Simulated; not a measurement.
We consider rock-salt MgSe, described by HSE06 (PAW).

Run with plane-wave cutoff 520 eV, 8×8×8 k mesh, finite displacements, scalar-relativistic PAW data made under PBE.

Computed at the level's own relaxed cell.

Task: What does this level give for the zone-centre TO phonon frequency?

Result: 
zone-centre TO phonon frequency: 181 cm⁻¹
